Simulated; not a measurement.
Species: C6H12 (charge 0, singlet). SMILES: CC1CCCC1
Geometry from a B3LYP-D3(BJ)/def2-TZVP optimisation:
```xyz
18

C      2.0463    -0.8288     0.2504
C      0.5927    -0.4163     0.4259
C     -0.3572    -0.9452    -0.6555
C     -1.6315    -0.0931    -0.5111
C     -1.1740     1.2371     0.1521
C      0.3448     1.0957     0.3621
H      2.4310    -0.4810    -0.7123
H      2.6786    -0.4057     1.0342
H      2.1596    -1.9147     0.2818
H      0.2371    -0.7790     1.3987
H      0.1012    -0.7800    -1.6362
H     -0.5489    -2.0159    -0.5666
H     -2.1194     0.0727    -1.4720
H     -2.3578    -0.6017     0.1251
H     -1.4197     2.1069    -0.4577
H     -1.6782     1.3740     1.1103
H      0.8868     1.5040    -0.4973
H      0.7029     1.6231     1.2480
```


Property: enthalpy of formation at 298 K (from the atomisation energy, B3LYP-D3(BJ)/def2-TZVP harmonic zero-point and thermal terms from the program, and the atoms' enthalpies of formation in the G2/97 table; no spin-orbit terms, and no core term in the frozen-core levels), in eV. Correlated levels leave the core frozen unless marked. Open shells are spin-unrestricted. Spin-orbit coupling is left out. No relativistic terms. The coupled-cluster limit lacks core correlation, which all-electron functionals hold. CBS(X,Y): correlation extrapolated as X^-3; Hartree-Fock from the larger set. [CCSD(T)-MP2]/basis is that difference in the basis named.

| level | program | enthalpy of formation at 298 K (eV) |
|---|---|---|
| HF/6-31G | unnamed code | 19.29 |
| SVWN5/def2-TZVPD | unnamed code | -11.13 |
| revPBE/def2-TZVPD | unnamed code | 0.47 |
| PBE0/6-31G* | unnamed code | -1.72 |
| PBE0-D3(BJ)/def2-TZVP | unnamed code + dftd3 | -1.68 |
| r2SCANh/def2-TZVPD | unnamed code | -0.76 |
| HSE06-D3(BJ)/def2-TZVPD | unnamed code + dftd3 | -1.65 |
| HSE06/def2-TZVPD | unnamed code | -1.40 |
| B2GP-PLYP/def2-TZVPD | unnamed code | 0.08 |
| RPA@PBE/cc-pVTZ | unnamed code | 3.53 |
| MP2/6-31G* | unnamed code | 4.31 |
| MP2/CBS(cc-pVTZ,cc-pVQZ) | unnamed code | -1.78 |
| SCS-MP2/6-31G | unnamed code | 8.24 |
| SCS-MP2/aug-cc-pVTZ | unnamed code | -0.23 |
| CCSD/6-31G* | unnamed code | 5.51 |
| CCSD/aug-cc-pVDZ | unnamed code | 4.14 |
| CCSD/cc-pVTZ | unnamed code | 1.48 |
| CCSD(T)/aug-cc-pVDZ | unnamed code | 3.43 |
| CCSD(T)/cc-pVDZ | unnamed code | 3.86 |
| RI-MP2/CBS(aug-cc-pVTZ,aug-cc-pVQZ)+[CCSD(T)-MP2]/aug-cc-pVTZ | unnamed code | -0.99 |
| CCSD(T)/CBS(cc-pVTZ,cc-pVQZ) | unnamed code | -0.93 |
